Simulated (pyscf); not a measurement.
Optimised with ωB97X-D3(BJ)/def2-SVP in PySCF.

### Question
H₂Al–O–SnH₃ + hydrogen fluoride (HF) -> HO–AlH₂ + F–SnH₃
Surface: singlet. Broken: O–Sn, F–H. Formed: H–O, F–Sn. Give ΔE‡ and ΔE from ωB97M-D3(BJ)/def2-TZVP, relative to the separated reactants.

### Answer
ΔE‡ = -0.02 eV, ΔE = -0.33 eV. Zero-point energy shifts the barrier by +0.04 eV. It is a four-centre exchange, with an imaginary mode of 403i cm⁻¹. On the reactant side the descent ends in a bound adduct, 0.48 eV under the separated species and 0.44 eV under the saddle at ωB97X-D3(BJ)/def2-TZVP. On the product side the descent ends in a complex (not fully relaxed), 0.33 eV under the separated species and 0.55 eV under the saddle at ωB97X-D3(BJ)/def2-TZVP. At ωB97M-D3(BJ) the saddle lies under the separated reactants, which points to a path from their complex (located at ωB97X-D3(BJ) alone). This is the saddle that the search found; another between the same sides may lie lower. Elements past Kr carry the def2 core potentials, without spin-orbit coupling.
